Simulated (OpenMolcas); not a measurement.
# A workflow on NH3S (Thiohydroxylamine)

Aim: a single-point energy (HF/STO-3G), then a single-point energy (CASSCF(2,2)/STO-3G), then the energy (CASPT2(2,2)/STO-3G), then a single-point energy (SC-NEVPT2(2,2)/STO-3G), then a single-point energy (MRCI(2,2)/STO-3G) of NH3S (Thiohydroxylamine). 

The calculation is run with OpenMolcas 26.06.

1 further run of the same task is left out (for a known fault of the program).

## Step 1: Starting point

The species is NH3S (5 atoms), meant as a singlet with charge 0. As SMILES, `NS`. The coordinates come from a GFN2-xTB relaxation. This is one conformer, not always the lowest.

Bond lengths: N1–S2 1.719 Å, N1–H3 1.015 Å, N1–H4 1.015 Å, S2–H5 1.338 Å. Angles: N1–S2–H5 95.5°, S2–N1–H3 109.8°, S2–N1–H4 109.7°, H3–N1–H4 108.9°.

## Step 2: A single-point energy at HF/STO-3G (run 1)

Contents of step1.inp:

```
>>> EXPORT MOLCAS_PRINT=2

&GATEWAY
 BasLib=$CurrDir
 Coord
 5
 angstrom
 N       -0.162760      -0.507400      -0.231700
 S        0.168270       0.954370       0.610330
 H        0.015040      -1.300690       0.375430
 H       -1.135990      -0.524720      -0.519210
 H        1.115440       1.378440      -0.234860
 Basis=STO-3G
 Group=NoSym

&SEWARD

&SCF
 PrOrbitals=1 1
```

The basis set STO-3G is read from a file made from the Basis Set Exchange's data (not shown).

Started as:

```sh
$ export MOLCAS_MEM=1860
$ pymolcas step1.inp > step1.log
```

Standard output:

```text
--- Start Module: gateway ---
[...]
--- Stop Module: gateway /rc=_RC_ALL_IS_WELL_ ---
--- Start Module: seward ---
[...]
      Basis functions           17
--- Stop Module: seward /rc=_RC_ALL_IS_WELL_ ---
--- Start Module: scf ---
[...]
       Convergence after   9 Iterations
[...]
::    Total SCF energy                               -448.6189220428
[...]
      Total spin, S                                     0.0000000000
[...]
      Total electronic charge=   26.000000
      Total            charge=   -0.000000
[...]
      Dipole Moment (debye):
      Origin of the operator (angstrom)=    0.0632    0.4685    0.3242
                   X= -5.5306E-01               Y= -2.8359E-01               Z=  4.6834E-01           Total=  7.7823E-01
      Quadrupole Moment (debye*angstrom):
[...]
--- Stop Module: scf /rc=_RC_ALL_IS_WELL_ ---
[...]
```

Wall time 1.8 s (1 thread of Arm Neoverse V2, shared host); peak memory 0.37 GiB.

## Step 3: The energy at CASSCF(2,2)/STO-3G (run 2)

Contents of step2.inp:

```
>>> EXPORT MOLCAS_PRINT=2

&GATEWAY
 BasLib = $CurrDir
 Coord
 5
 angstrom
 N       -0.162760      -0.507400      -0.231700
 S        0.168270       0.954370       0.610330
 H        0.015040      -1.300690       0.375430
 H       -1.135990      -0.524720      -0.519210
 H        1.115440       1.378440      -0.234860
 Basis = STO-3G
 Group = NoSym

&SEWARD

&RASSCF
 FileOrb = $CurrDir/step1.ScfOrb
 Spin = 1
 Nactel = 2 0 0
 Inactive = 12
 Ras2 = 2
 OrbListing = Nothing
 OrbAppear = Compact
```

The basis set STO-3G is read from a file made from the Basis Set Exchange's data (not shown).

Started as:

```sh
$ export MOLCAS_MEM=1860
$ pymolcas step2.inp > step2.log
```

Standard output:

```text
--- Start Module: gateway ---
[...]
--- Stop Module: gateway /rc=_RC_ALL_IS_WELL_ ---
--- Start Module: seward ---
[...]
      Basis functions           17
--- Stop Module: seward /rc=_RC_ALL_IS_WELL_ ---
--- Start Module: rasscf ---
[...]
      Number of active orbitals                  2
[...]
      Spin quantum number                      0.0
[...]
      Active orbitals                            2
[...]
      Number of CSFs                             3
[...]
      Number of root(s) required                 1
[...]
      Convergence after 28 iterations
[...]
      printout of CI-coefficients larger than  0.05 for root  1
      energy=    -448.639104
      conf/sym  11     Coeff  Weight
             1  20   0.99139 0.98286
             3  02  -0.13093 0.01714
      Natural orbitals and occupation numbers for root  1
      sym 1:   1.965712   0.034288
      ************************************************************************************************************************
      *                                                    Final results                                                     *
[...]
::    RASSCF root number  1 Total energy:   -448.63910377
[...]
      Total electronic charge=   26.000000
      Total            charge=   -0.000000
[...]
      Dipole Moment (debye):
      Origin of the operator (angstrom)=    0.0632    0.4685    0.3242
                   X= -5.7307E-01               Y= -3.3208E-01               Z=  4.5201E-01           Total=  8.0187E-01
      Quadrupole Moment (debye*angstrom):
[...]
--- Stop Module: rasscf /rc=_RC_ALL_IS_WELL_ ---
[...]
```

It took 2.1 s on 1 thread of Arm Neoverse V2, shared host; peak memory 0.37 GiB.

## Step 4: The energy at CASPT2(2,2)/STO-3G (run 3)

Contents of step3.inp:

```
&GATEWAY
  BasLib = $CurrDir
  Coord
  5
  angstrom
  N       -0.162760      -0.507400      -0.231700
  S        0.168270       0.954370       0.610330
  H        0.015040      -1.300690       0.375430
  H       -1.135990      -0.524720      -0.519210
  H        1.115440       1.378440      -0.234860
  Basis = STO-3G
  Group = NoSym

&SEWARD

&RASSCF
  FileOrb = $CurrDir/step2.RasOrb
  Spin = 1
  Nactel = 2 0 0
  Inactive = 12
  Ras2 = 2
  OrbListing = Nothing
  OrbAppear = Compact

&CASPT2
  Imaginary = 0.1
  Frozen = 6
```

The basis set STO-3G is read from a file made from the Basis Set Exchange's data (not shown).

Started as:

```sh
$ export MOLCAS_MEM=1860
$ pymolcas step3.inp > step3.log
```

Standard output:

```text
--- Start Module: gateway ---
[...]
--- Stop Module: gateway /rc=_RC_ALL_IS_WELL_ ---
[...]
      Basis functions           17
[...]
--- Start Module: rasscf ---
[...]
      Number of active orbitals                  2
[...]
      Spin quantum number                      0.0
[...]
      Active orbitals                            2
[...]
      Number of CSFs                             3
[...]
      Number of root(s) required                 1
[...]
      Convergence after  4 iterations
[...]
      printout of CI-coefficients larger than  0.05 for root  1
      energy=    -448.639104
      conf/sym  11     Coeff  Weight
             1  20   0.99139 0.98286
             3  02  -0.13093 0.01714
      Natural orbitals and occupation numbers for root  1
      sym 1:   1.965712   0.034288
      ************************************************************************************************************************
      *                                                    Final results                                                     *
[...]
::    RASSCF root number  1 Total energy:   -448.63910377
[...]
      Total electronic charge=   26.000000
      Total            charge=   -0.000000
[...]
      Dipole Moment (debye):
      Origin of the operator (angstrom)=    0.0632    0.4685    0.3242
                   X= -5.7306E-01               Y= -3.3208E-01               Z=  4.5201E-01           Total=  8.0187E-01
      Quadrupole Moment (debye*angstrom):
[...]
--- Stop Module: rasscf /rc=_RC_ALL_IS_WELL_ ---
--- Start Module: caspt2 ---
[...]
      E2 (Variational):          -0.0541203743
      Total energy:            -448.6932241447
[...]
      Reference weight:           0.97802
[...]
::    CASPT2 Root  1     Total energy:   -448.69322414
[...]
--- Stop Module: caspt2 /rc=_RC_ALL_IS_WELL_ ---
[...]
```

Run time: 1.7 s. Hardware: 1 thread of Arm Neoverse V2, shared host; peak memory 0.37 GiB.

## Step 5: A single-point energy at SC-NEVPT2(2,2)/STO-3G (run 4)

Contents of step4.inp:

```
* H3NS NEVPT2

&gateway
  baslib=$CurrDir
  coord
  5
  angstrom
  N       -0.162760      -0.507400      -0.231700
  S        0.168270       0.954370       0.610330
  H        0.015040      -1.300690       0.375430
  H       -1.135990      -0.524720      -0.519210
  H        1.115440       1.378440      -0.234860
  basis=STO-3G
  group=NoSym

&seward

&rasscf
  fileorb=$CurrDir/step2.RasOrb
  spin=1
  nactel=2 0 0
  inactive=12
  ras2=2
  orblisting=Nothing
  orbappear=Compact

&caspt2
  sc-nevpt2
  frozen=6
```

The basis set STO-3G is read from a file made from the Basis Set Exchange's data (not shown).

Started as:

```sh
$ export MOLCAS_MEM=1860
$ pymolcas step4.inp > step4.log
```

Standard output:

```text
--- Start Module: gateway ---
[...]
--- Stop Module: gateway /rc=_RC_ALL_IS_WELL_ ---
[...]
      Basis functions           17
[...]
--- Start Module: rasscf ---
[...]
      Number of active orbitals                  2
[...]
      Spin quantum number                      0.0
[...]
      Active orbitals                            2
[...]
      Number of CSFs                             3
[...]
      Number of root(s) required                 1
[...]
      Convergence after  4 iterations
[...]
      printout of CI-coefficients larger than  0.05 for root  1
      energy=    -448.639104
      conf/sym  11     Coeff  Weight
             1  20   0.99139 0.98286
             3  02  -0.13093 0.01714
      Natural orbitals and occupation numbers for root  1
      sym 1:   1.965712   0.034288
      ************************************************************************************************************************
      *                                                    Final results                                                     *
[...]
::    RASSCF root number  1 Total energy:   -448.63910377
[...]
      Total electronic charge=   26.000000
      Total            charge=   -0.000000
[...]
      Dipole Moment (debye):
      Origin of the operator (angstrom)=    0.0632    0.4685    0.3242
                   X= -5.7306E-01               Y= -3.3208E-01               Z=  4.5201E-01           Total=  8.0187E-01
      Quadrupole Moment (debye*angstrom):
[...]
--- Stop Module: rasscf /rc=_RC_ALL_IS_WELL_ ---
--- Start Module: caspt2 ---
[...]
      E2 (Variational):          -0.0550832600
[...]
      E2 (Variational):          -0.0550517171
      Total energy:            -448.6941554875
[...]
      Reference weight:           0.97714
[...]
::    SC-NEVPT2 Root  1     Total energy:   -448.69415549
[...]
--- Stop Module: caspt2 /rc=_RC_ALL_IS_WELL_ ---
[...]
```

It took 1.6 s on 1 thread of Arm Neoverse V2, shared host; peak memory 0.37 GiB.

## Step 6: A single-point energy at MRCI(2,2)/STO-3G (run 5)

Contents of step5.input:

```
&GATEWAY
BasLib=$CurrDir
Coord
5
angstrom
N       -0.162760      -0.507400      -0.231700
S        0.168270       0.954370       0.610330
H        0.015040      -1.300690       0.375430
H       -1.135990      -0.524720      -0.519210
H        1.115440       1.378440      -0.234860
Basis=STO-3G
Group=NoSym
&SEWARD
&RASSCF
FileOrb=$CurrDir/step2.RasOrb
Spin=1
Nactel=2 0 0
Inactive=12
Ras2=2
OrbListing=Nothing
OrbAppear=Compact
&MOTRA
LumOrb
Frozen=6
&GUGA
Electrons=14
Spin=1
Inactive=6
Active=2
CIAll=1
&MRCI
SDCI
```

The basis set STO-3G is read from a file made from the Basis Set Exchange's data (not shown).

Started as:

```sh
$ export MOLCAS_MEM=1860
$ pymolcas step5.input > step5.log
```

Standard output:

```text
--- Start Module: gateway ---
[...]
--- Stop Module: gateway /rc=_RC_ALL_IS_WELL_ ---
[...]
      Basis functions           17
[...]
      Number of active orbitals                  2
[...]
      Spin quantum number                      0.0
[...]
      Active orbitals                            2
[...]
      Number of CSFs                             3
[...]
      Number of root(s) required                 1
[...]
      Convergence after  4 iterations
[...]
      printout of CI-coefficients larger than  0.05 for root  1
      energy=    -448.639104
      conf/sym  11     Coeff  Weight
             1  20   0.99139 0.98286
             3  02  -0.13093 0.01714
      Natural orbitals and occupation numbers for root  1
      sym 1:   1.965712   0.034288
      ************************************************************************************************************************
      *                                                    Final results                                                     *
[...]
::    RASSCF root number  1 Total energy:   -448.63910377
[...]
      Dipole Moment (debye):
      Origin of the operator (angstrom)=    0.0632    0.4685    0.3242
                   X= -5.7306E-01               Y= -3.3208E-01               Z=  4.5201E-01           Total=  8.0187E-01
      Quadrupole Moment (debye*angstrom):
[...]
--- Start Module: guga ---
[...]
--- Stop Module: guga /rc=_RC_ALL_IS_WELL_ ---
[...]
       (But an ACPF correction will be computed)
       USE THE DEFAULT ACPF G-VALUE GFAC=  0.14285714285714285
[...]
                      CI ENERGY:  -448.71274518
[...]
                ACPF CORRECTION:    -0.00275521
[...]
      Total electronic charge=   26.000000
      Total            charge=   -0.000000
[...]
     ACPF CORRECTION:     -0.00275521
[...]
  CI State   1     Total energy:   -448.71274518     QDav:     -0.00323459     QACPF:     -0.00275521
[...]
```

It took 1.8 s on 1 thread of Arm Neoverse V2, shared host; peak memory 0.37 GiB.

## Step 7: Outcome

```
                                                    quantity          value
                              run 1, HF/STO-3G: total energy  -448.61892 Eh
                             run 1, HF/STO-3G: dipole moment         0.78 D
                               run 1, HF/STO-3G: HOMO energy       -7.39 eV
                               run 1, HF/STO-3G: LUMO energy       11.96 eV
                             run 1, HF/STO-3G: HOMO–LUMO gap       19.35 eV
                     run 2, CASSCF(2,2)/STO-3G: total energy  -448.63910 Eh
   run 2, CASSCF(2,2)/STO-3G: dipole moment (CASSCF density)         0.80 D
                     run 3, CASPT2(2,2)/STO-3G: total energy  -448.69322 Eh
   run 3, CASPT2(2,2)/STO-3G: dipole moment (CASSCF density)         0.80 D
                  run 4, SC-NEVPT2(2,2)/STO-3G: total energy  -448.69416 Eh
run 4, SC-NEVPT2(2,2)/STO-3G: dipole moment (CASSCF density)         0.80 D
                       run 5, MRCI(2,2)/STO-3G: total energy  -448.71275 Eh
     run 5, MRCI(2,2)/STO-3G: dipole moment (CASSCF density)         0.80 D
```

What this shows: Mulliken charges (run 2, CASSCF(2,2)/STO-3G) run from -0.47 on N1 to +0.18 on S2. Mulliken charges (run 3, CASPT2(2,2)/STO-3G) of the CASSCF density run from -0.47 on N1 to +0.18 on S2; they depend strongly on the basis. Mulliken charges (run 4, SC-NEVPT2(2,2)/STO-3G) of the CASSCF density run from -0.47 on N1 to +0.18 on S2; they depend strongly on the basis.
